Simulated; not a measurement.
The P1–H2 bond of PH3 (SMILES P) is stretched (multiplicity 1, the rest rigid).
Geometry at rest (charge 0, multiplicity 1):
```xyz
4

P     -0.001     0.000     0.128
H     -0.481     1.088    -0.646
H      1.191    -0.124    -0.632
H     -0.694    -0.966    -0.646
```

Correlated levels freeze the cores.

The values were computed with an electronic-structure code.

Energies above the point at 1.419 Å (the B3LYP-D3(BJ) bond length), FCI/6-31G (kcal/mol): 9.14 at 1.277 Å; 1.22 at 1.561 Å; 67.49 at 4.540 Å.

Take the last value as the depth D of a Morse curve D(1 − e^(−a(R − R₀)))², fit a and R₀ to the two near points, and test it at 1.915 and 2.483 Å.


With D = 67.5, both near points (counted from the curve's value at 1.419 Å) are met by a = 1.72 Å⁻¹ and R₀ = 1.462 Å, so k = 2Da² = 400 kcal/(mol Å²). The curve then gives 19.4 and 45.8 kcal/mol; the level itself gives 19.9 and 49.4, so Morse is off by -0.5 and -3.6.
